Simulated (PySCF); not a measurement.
## Calibrating a computed deprotonation enthalpy (ΔH)

Energies: ωB97X-D3(BJ)/ma-def2-TZVP (PySCF, density fitting, integration grid level 2) on PBE0-D3(BJ)/ma-def2-SVP structures. Thermal corrections: PBE0-D3(BJ)/ma-def2-SVP frequencies, unscaled, ideal gas at 298.15 K and 1 bar, quasi-RRHO entropy.

| molecule | computed / kJ/mol | measured / kJ/mol |
| --- | --- | --- |
| methanesulfonic acid, `CS(=O)(=O)O` (CH4O3S) | 1340 | 1343 |
| 1H-phosphole, `c1cc[pH]c1` (C4H5P) | 1430 | ? |
| ethanethial, `CC=S` (C2H4S) | 1458 | 1458 |
| 2-propanethiol, `CC(C)S` (C3H8S) | 1496 | 1479 |
| ethanethiol, `CCS` (C2H6S) | 1502 | 1487 |
| butyraldehyde, `CCCC=O` (C4H8O) | 1543 | 1524 |
| dimethyl sulfone, `CS(C)(=O)=O` (C2H6O2S) | 1553 | 1532 |
| dimethyl sulfoxide, `CS(C)=O` (C2H6OS) | 1589 | 1564 |
| `c1ccsc1` (C4H4S) | 1622 | 1595 |

Question: Fit a straight line to the complete rows and predict the measured value of 1H-phosphole, `c1cc[pH]c1` (C4H5P).

Answer: measured = 163.9 + 0.8817·computed (8 points, rms 4 kJ/mol, correlation 0.999). At 1430 this gives 1425 kJ/mol; the measured value is 1415 kJ/mol, so the fit is off by 10.

Measured values: NIST Chemistry WebBook, evaluated or the median of agreeing entries.

thiophene: the gap is larger than usual, and may come from another state, site, conformer or species, from the functional or basis, or from an outlying measurement.

(1H-phosphole) Hardware: 1 thread of AMD EPYC 9R45 96-Core, shared with other jobs. Command: `OMP_NUM_THREADS=1 python redox_run.py task.json out`. Structures, frequencies and single points: 5.4 min.
